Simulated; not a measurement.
A run for the program: R-wB97M-V/def2-TZVPPD on NH3 (SMILES N). Files ending in .json are basis or fitting sets from the Basis Set Exchange.

Input:
```yaml
crystal:
  periodic: [false, false, false]
  atoms:
    - {symbol: N, position_ang: [-0.14805537, -0.12973528, 0.57902812]}
    - {symbol: H, position_ang: [0.76523983, -0.07982703, 0.14215747]}
    - {symbol: H, position_ang: [-0.58445209, -0.98922504, 0.26534908]}
    - {symbol: H, position_ang: [-0.70112087, 0.64117481, 0.22264222]}
basis:
  gaussian:
    orbitals: def2-TZVPPD.json
hamiltonian:
  xc: {name: wB97M-V}
scf: {lower_state_search: off}
```

It printed:

```
WARN dft: RAYON_NUM_THREADS=1 ignored (pool sized by the plan → 1); use --threads N
Functional definition: wB97M-V
these checks for a lower state are left out or cut short: stability, starts, cluster_reference, orbital_swaps, neighbouring_geometries, increment
integrals: 0.01 GiB planned
356 factors; their error is unknown
integrals: 0.05 GiB planned
117 factors; integrals over basis functions are off by at most 7.5e-6 eV
mean field: 0.21 GiB planned
mean field evaluation 1: about -1535.2517 eV, gradient 4.5e1 eV
mean field evaluation 2: about -1535.5221 eV, gradient 4.2e1 eV
mean field evaluation 4: about -1538.8883 eV, gradient 2.4e-1 eV
mean field evaluation 8: about -1538.8870 eV, gradient 2.5e-2 eV
mean field -1538.88695203 eV, -56.5530523921 hartree, gradient 3.8e-6 eV, S^2 0.000000; 0 other end points of the search recorded, 0 dependent functions left out
reference -1538.88698512 eV, -56.5530536079 hartree; 5, 5 occupied and 83, 83 virtual orbitals, 356 factors
Total energy: -1538.88698512 eV, -56.5530536079 hartree
Checks for a lower state left out: stability, starts, cluster_reference, orbital_swaps, neighbouring_geometries, increment
```

The run converged.

Cost: roughly 0.9 core-seconds.
